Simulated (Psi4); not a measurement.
# C2H2FO− (SMILES [O-]/C=C/F) at CAM-B3LYP/6-311+G(d,p)

What is the vertical ionisation energy of C2H2FO− at CAM-B3LYP/6-311+G**? 

Program for the calculation: Psi4 1.11.

### Step 1. The structure to begin with

C2H2FO−: 6 atoms, total charge -1, spin state singlet. SMILES: `[O-]/C=C/F`. The shape is that of a GFN2-xTB optimisation.

Bond lengths: O1–C2 1.263 Å, C2–C3 1.348 Å, C3–F4 1.411 Å, C2–H5 1.124 Å, C3–H6 1.078 Å. Angles: O1–C2–C3 127.9°, C2–C3–F4 120.6°, O1–C2–H5 118.4°, C3–C2–H5 113.7°, C2–C3–H6 128.2°, F4–C3–H6 111.2°.

### Step 2. Energy and forces at CAM-B3LYP/6-311+G(d,p)

job.in

```
memory 1600 MB

molecule molecule1 {
  -1 1
  O      1.614570     0.814110    -0.198980
  C      0.521680     0.220740    -0.417310
  C     -0.410830    -0.155180     0.481180
  F     -1.585120    -0.815860     0.062440
  H      0.258480    -0.042890    -1.477920
  H     -0.398770    -0.020930     1.550600
  symmetry c1
}

set {
  puream true
  e_convergence 1e-09
  d_convergence 1e-08
  scf_type pk
  dft_radial_points 99
  dft_spherical_points 590
}

E, wfn = gradient("cam-b3lyp/6-311+G**", return_wfn=True)
oeprop(wfn, "DIPOLE", "MULLIKEN_CHARGES", "WIBERG_LOWDIN_INDICES", title="CAM-B3LYP")
```

On the command line:

```bash
psi4 job.in job.out -n 1
```

job.out (excerpt; [...] marks lines left out):

```text
[...]
  Running in c1 symmetry.
[...]
  Nuclear repulsion =  104.530042424649736
[...]
  Multiplicity = 1
[...]
  Nalpha       = 16
  Nbeta        = 16
[...]
    Number of basis functions: 100
[...]
   @RKS iter   1:  -252.15992415511604   -5.20762e-01   8.17927e-03 ADIIS/DIIS
[...]
   @RKS iter  13:  -252.46346076630857   -4.80327e-11   8.59956e-09 DIIS
[...]
    Orbital Energies [Eh]
    ---------------------
    Doubly Occupied:
       1A    -24.546121     2A    -18.919154     3A    -10.083589
       4A    -10.073685     5A     -1.075530     6A     -0.850056
       7A     -0.594638     8A     -0.444629     9A     -0.374825
      10A     -0.328004    11A     -0.318492    12A     -0.254981
      13A     -0.246453    14A     -0.212328    15A     -0.087188
      16A     -0.038774
[...]
  @RKS Final Energy:  -252.46346076630857
   => Energetics <=
    Nuclear Repulsion Energy =            104.5300424246497357
    One-Electron Energy =                -561.5603613658297490
    Two-Electron Energy =                 227.2159320610430200
    DFT Exchange-Correlation Energy =     -22.6490738861715961
    Empirical Dispersion Energy =           0.0000000000000000
    VV10 Nonlocal Energy =                  0.0000000000000000
    Total Energy =                       -252.4634607663085717
[...]
  -Total Gradient:
     Atom            X                  Y                   Z
    ------   -----------------  -----------------  -----------------
       1       -0.010568481094    -0.005530296790    -0.000348100584
       2        0.000308182483     0.001398219660     0.010534150342
       3        0.008932859551     0.003707283603    -0.007928219232
       4        0.001141319973     0.000878764405     0.002525962569
       5        0.000887632787     0.000090294988    -0.003256712871
       6       -0.000705566403    -0.000548672378    -0.001545142477
[...]
 Multipole Moments:
 ------------------------------------------------------------------------------------
     Multipole            Electronic (a.u.)      Nuclear  (a.u.)        Total (a.u.)
 ------------------------------------------------------------------------------------
 L = 1.  Multiply by 2.5417464519 to convert [e a0] to [Debye]
 Dipole X            :         -2.5757371            1.4191659           -1.1565712
 Dipole Y            :         -1.3329410            0.7406795           -0.5922615
 Dipole Z            :          0.0455218            0.0260299            0.0715518
 Magnitude           :                                                    1.3013647
[...]
  Mulliken Charges: (a.u.)
   Center  Symbol    Alpha    Beta     Spin     Total
       1     O     4.29518  4.29518  0.00000 -0.59037
       2     C     3.05175  3.05175  0.00000 -0.10350
       3     C     3.07879  3.07879  0.00000 -0.15758
       4     F     4.62920  4.62920  0.00000 -0.25841
       5     H     0.48939  0.48939  0.00000  0.02122
       6     H     0.45568  0.45568  0.00000  0.08864
   Total alpha = 16.00000, Total beta = 16.00000, Total charge = -1.00000
  Wiberg Bond Indices using Orthogonal Lowdin Orbitals:
[...]
```

Run time: 41 s. Hardware: 1 thread of Intel Xeon Platinum 8259CL at 2.50GHz (Skylake/Cascade Lake), shared host; peak memory 0.79 GiB.

### Step 3. Doublet neutral C2H2FO

job.py

```python
import psi4

psi4.set_memory(1600000000)
psi4.set_num_threads(1)
psi4.set_output_file('c2h2fo.out', False)

molecule = psi4.geometry("""
0 2
O      3.05109511     1.53844494    -0.37601770
C      0.98583232     0.41713814    -0.78860161
C     -0.77635618    -0.29324770     0.90929842
F     -2.99544267    -1.54175196     0.11799450
H      0.48845641    -0.08105035    -2.79286403
H     -0.75356609    -0.03955197     2.93020933
units bohr
symmetry c1
no_reorient
no_com
""")

psi4.set_options({
    'basis': '6-311+G**',
    'reference': 'uks',
    'puream': True,
    'e_convergence': 1e-09,
    'd_convergence': 1e-08,
    'scf_type': 'pk',
    'dft_radial_points': 99,
    'dft_spherical_points': 590,
    'maxiter': 200,
})

e, wfn = psi4.gradient("cam-b3lyp", return_wfn=True)
psi4.oeprop(wfn, "MAYER_INDICES", "QUADRUPOLE", "LOWDIN_CHARGES", title="CAM-B3LYP")
print('gradient / Eh bohr^-1')
print(e.np.round(6))
print(f'energy = {wfn.energy():.10f} Eh')
```

On the command line:

```bash
python job.py
```

c2h2fo.out (excerpt; [...] marks lines left out):

```text
[...]
  Running in c1 symmetry.
[...]
  Nuclear repulsion =  104.530042433635487
[...]
  Multiplicity = 2
[...]
  Nalpha       = 16
  Nbeta        = 15
[...]
    Number of basis functions: 100
[...]
   @UKS iter   1:  -252.23992684533374   -6.00765e-01   5.79804e-03 ADIIS/DIIS
[...]
   @UKS iter  15:  -252.38901703471936   -7.75913e-12   4.47374e-09 DIIS
[...]
   @S^2 Observed:                7.790054602E-01
[...]
  @UKS Final Energy:  -252.38901703471936
   => Energetics <=
    Nuclear Repulsion Energy =            104.5300424336354865
    One-Electron Energy =                -553.1091067033137278
    Two-Electron Energy =                 218.6442439285418686
    DFT Exchange-Correlation Energy =     -22.4541966935829436
    Empirical Dispersion Energy =           0.0000000000000000
    VV10 Nonlocal Energy =                  0.0000000000000000
    Total Energy =                       -252.3890170347193589
[...]
  -Total Gradient:
     Atom            X                  Y                   Z
    ------   -----------------  -----------------  -----------------
       1        0.031299582825     0.015187480237    -0.008815017766
       2       -0.044435771555    -0.015654510808     0.062099797098
       3        0.065728310016     0.030686025987    -0.029399033736
       4       -0.048943990770    -0.026708849519    -0.010367231295
       5       -0.003116975576    -0.002942434796    -0.011239076654
       6       -0.000535121540    -0.000572087278    -0.002297628526
[...]
 Multipole Moments:
 ------------------------------------------------------------------------------------
     Multipole            Electronic (a.u.)      Nuclear  (a.u.)        Total (a.u.)
 ------------------------------------------------------------------------------------
 L = 1.  Multiply by 2.5417464519 to convert [e a0] to [Debye]
 Dipole X            :          0.9942822           -1.5584760           -0.5641938
 Dipole Y            :          0.6847196           -0.9454678           -0.2607482
 Dipole Z            :          1.3494116           -1.0846649            0.2647466
 Magnitude           :                                                    0.6755702
 L = 2.  Multiply by 1.3450342976 to convert [e a0^2] to [Debye ang]
 Quadrupole XX       :       -187.3196600          165.4815593          -21.8381008
 Quadrupole XY       :        -85.7416765           82.9391741           -2.8025024
[...]
```

Standard output:

```text
gradient / Eh bohr^-1
[[ 0.0313    0.015187 -0.008815]
 [-0.044436 -0.015655  0.0621  ]
 [ 0.065728  0.030686 -0.029399]
 [-0.048944 -0.026709 -0.010367]
 [-0.003117 -0.002942 -0.011239]
 [-0.000535 -0.000572 -0.002298]]
energy = -252.3890170347 Eh
```

Run time: 62 s. Hardware: 1 thread of Intel Xeon Platinum 8259CL at 2.50GHz (Skylake/Cascade Lake), shared host; peak memory 0.78 GiB.

### Step 4. Results

At CAM-B3LYP/6-311+G**:

```
                                                              quantity          value
                                         singlet C2H2FO−: total energy  -252.46346 Eh
                                          singlet C2H2FO−: HOMO energy       -1.06 eV
                                          singlet C2H2FO−: LUMO energy        5.07 eV
singlet C2H2FO−: HOMO–LUMO gap (to an unbound level, set by the basis)        6.12 eV
                             singlet C2H2FO−: largest force on an atom     0.643 eV/Å
                                  doublet neutral C2H2FO: total energy  -252.38902 Eh
                                 doublet neutral C2H2FO: dipole moment         1.72 D
            doublet neutral C2H2FO: HOMO energy (highest over α and β)       -9.65 eV
             doublet neutral C2H2FO: LUMO energy (lowest over α and β)       -3.06 eV
                                          doublet neutral C2H2FO: ⟨S²⟩          0.779
                      doublet neutral C2H2FO: largest force on an atom     4.025 eV/Å
                   vertical detachment energy (to the doublet neutral)       2.026 eV
```

The vertical ionisation energy comes to 2.03 eV (195 kJ/mol). The largest force (singlet C2H2FO−) is 0.64 eV/Å: the shape isn't a stationary point for this species at this level. The negative HOMO energy of the first species, 1.06 eV, lies 0.97 eV below that difference. Mulliken charges (singlet C2H2FO−) run from -0.59 on O1 to +0.09 on H6; in a basis this large or diffuse they mean little.
